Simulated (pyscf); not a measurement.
**Hydrogen abstraction: H₃C–CH₂–Zn–OH + H• → H₃C–CH•–Zn–OH + H₂**

Gas phase, doublet surface, charge 0. Bonds broken: C2–H5. Bonds formed: H5–H11. Optimised with ωB97X-D3(BJ)/def2-SVP in PySCF.

Transition state (Å):

```xyz
11

Zn    -1.9603    -0.6294     0.1940
C     -0.3755     0.4530     0.3626
C      0.3588     0.9314    -0.8789
O     -3.3797    -1.6818     0.0223
H     -0.8276     1.5609     0.9496
H      0.3175     0.1075     1.1481
H      1.1459     1.6659    -0.6368
H      0.8528     0.0888    -1.3942
H     -0.3202     1.4021    -1.6084
H     -4.2366    -1.3034     0.2426
H     -1.0124     2.4266     1.3418
```

One imaginary mode, 1394i cm⁻¹; descent along it reached the two sides named.

```tsv
bond	change	reactant side (Å)	saddle	product side
C2–H5	breaks	1.104	1.333	3.8
H5–H11	forms	3.1	0.968	0.754
```

Electronic energies relative to the separated reactants (kJ/mol):

```csv
level,barrier,reaction energy,reverse barrier
ωB97X-D3(BJ)/def2-TZVP,33.3,-25.8,59.1
PBE/def2-TZVP,12.9,-24.8,37.7
r²SCAN/def2-TZVP,6.5,-43.1,49.6
B3LYP-D3(BJ)/def2-TZVP,11.4,-39.4,50.8
PBE0-D3(BJ)/def2-TZVP,22.0,-22.1,44.1
M06-2X/def2-TZVP,39.3,-26.4,65.7
ωB97M-D3(BJ)/def2-TZVP,33.2,-25.2,58.4
HF/def2-TZVP,77.0,-31.0,108.0
```

With ωB97M-D3(BJ)/def2-TZVP energies and thermal terms (ideal gas, 1 atm, RRHO with modes under 100 cm⁻¹ raised to 100, one conformer, R ln 2 for chiral ones without a mode under 150 cm⁻¹), in kJ/mol:

```csv
T (K),ΔH‡,ΔG‡,ΔH,ΔG
298,22.8,51.0,-31.7,-39.3
600,21.6,80.3,-30.3,-47.7
900,21.4,109.7,-30.8,-56.3
1200,21.2,139.1,-32.5,-64.6
```

H₃C–CH•–Zn–OH lies 27.0 kJ/mol over its isomer [H₃C–CH₂–O–Zn]• (electronic energy, ωB97M-D3(BJ)/def2-TZVP). One saddle was located; it need not be the lowest between these sides. The angle at the transferred H is 171°. Elements up to Kr have no core potential and no relativistic terms here.
